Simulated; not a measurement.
Program: an electronic-structure code.

Input file:

```yaml
crystal:
  periodic: [false, false, false]
  atoms:
    - { symbol: B, position_ang: [0.00599, -0.242979, 0.296465] }
    - { symbol: O, position_ang: [-0.443473, -0.977318, 1.354109] }
    - { symbol: H, position_ang: [-1.402599, -1.138121, 1.301787] }
    - { symbol: H, position_ang: [1.207747, -0.0431, 0.26479] }
    - { symbol: H, position_ang: [-0.732351, 0.062913, -0.627473] }
    - { symbol: S, position_ang: [-0.186494, 2.595715, 1.357637] }
    - { symbol: H, position_ang: [0.970854, 2.709303, 0.651002] }
    - { symbol: H, position_ang: [0.472626, 2.061887, 2.422382] }
basis:
  gaussian: { orbitals: def2-SVP }
hamiltonian:
  xc: pbe
neb:
  order_check: false
  images: 1
  f_tol: 0.03
  max_iterations: 8
  climbing: true
  final_atoms:
    - { symbol: B, position: [0.09217725, 0.44652457, 0.22813291] }
    - { symbol: O, position: [-0.2032682, -0.26325993, 1.77542255] }
    - { symbol: H, position: [-1.06944768, -0.71664457, 1.72077391] }
    - { symbol: H, position: [1.20696657, 0.06903628, -0.07295004] }
    - { symbol: H, position: [-0.8512206, 0.05725901, -0.44454981] }
    - { symbol: S, position: [-0.08953706, 2.28823219, 0.6119237] }
    - { symbol: H, position: [1.19962386, 2.54612986, 0.97122512] }
    - { symbol: H, position: [-0.39299412, 0.60102259, 2.23072066] }
  initial_path: idpp
```

Run as:

```bash
$ dft run input.yaml --threads 1 --pin off --max-ram 2048MiB --backend cpu --events-out ev --progress --plain --runs-dir out
```

Task: Does this input run?

Result: The program refused the input.

```
Error: 8 input errors — fix all and re-run
  1. invalid value for `neb.final_atoms`: atom 0 takes position alone, and under basis.gaussian position_ang alone
  2. invalid value for `neb.final_atoms`: atom 1 takes position alone, and under basis.gaussian position_ang alone
  3. invalid value for `neb.final_atoms`: atom 2 takes position alone, and under basis.gaussian position_ang alone
  4. invalid value for `neb.final_atoms`: atom 3 takes position alone, and under basis.gaussian position_ang alone
  5. invalid value for `neb.final_atoms`: atom 4 takes position alone, and under basis.gaussian position_ang alone
  6. invalid value for `neb.final_atoms`: atom 5 takes position alone, and under basis.gaussian position_ang alone
  7. invalid value for `neb.final_atoms`: atom 6 takes position alone, and under basis.gaussian position_ang alone
  8. invalid value for `neb.final_atoms`: atom 7 takes position alone, and under basis.gaussian position_ang alone
```

Time and hardware: the PBE/def2-SVP path search behind this (8 atoms in its input) lasted 0.07 s of wall time on one thread of AMD EPYC 7R43 (Zen 3). The host was shared, and the program was a development build.
